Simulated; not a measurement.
Input file:

```yaml
crystal:
  periodic: [false, false, false]
  atoms:
    - {symbol: B, position_ang: [-1.341295, 0.000000, 0.000000]}
    - {symbol: H, position_ang: [-1.938028, 1.033571, 0.000000]}
    - {symbol: H, position_ang: [-1.938028, -1.033571, 0.000000]}
    - {symbol: H, position_ang: [0.028705, 0.000000, 0.000000]}
    - {symbol: C, position_ang: [1.250705, 0.000000, 0.000000]}
    - {symbol: H, position_ang: [1.665173, 0.000000, 0.996161]}
    - {symbol: H, position_ang: [1.665173, 0.000000, -0.996161]}
basis:
  gaussian: {orbitals: 6-31G, point_charges: [{charge: -1.00, position_ang: [5.978, -0.649, 0.045]}]}
magnetization: {spin_polarized: false, initial_magnetization: 2}
correlation: {active_space: {ras: {orbitals: [5, 2, 19], electrons: 12, max_holes: 2, max_particles: 2}, fixed_orbitals: true}}
```

```sh
$ dft run in.yaml --threads 1 --pin off --events-out ev --progress --plain --max-ram 2393MiB
```

Output:

```
413 factors; integrals over basis functions are off by at most 2.8e-4 eV
mean field evaluation 1: about -1773.8908 eV, gradient 1.3e1 eV
mean field evaluation 2: about -1773.8869 eV, gradient 1.3e1 eV
mean field evaluation 4: about -1774.8764 eV, gradient 1.8e0 eV
mean field evaluation 8: about -1774.8914 eV, gradient 8.1e-3 eV
mean field evaluation 16: about -1774.6459 eV, gradient 5.1e-1 eV
mean field evaluation 32: about -1774.7326 eV, gradient 1.4e0 eV
mean field -1774.89137823 eV, -65.2260550852 hartree, gradient 9.8e-6 eV, S^2 2.000000; 4 other end points of the search recorded, 0 dependent functions left out
reference -1774.89137823 eV, -65.2260550852 hartree; 9, 7 occupied and 19, 21 virtual orbitals, 413 factors
state -1779.09340104 eV, -65.3804765753 hartree
Total energy: -1779.09340104 eV, -65.3804765753 hartree
```

Natural occupations: 1.9797 1.9771 1.9760 1.9754 1.9706 0.9957 0.9945 0.0216 0.0192 0.0165 0.0155 0.0151 0.0085 0.0065 0.0052 0.0042 0.0042 0.0041 0.0037 0.0027 0.0010 0.0010 0.0009 0.0007.

Ran on 1 thread of Arm Neoverse V1, shared host: 0.96 s wall, 0.18 GiB peak host memory.
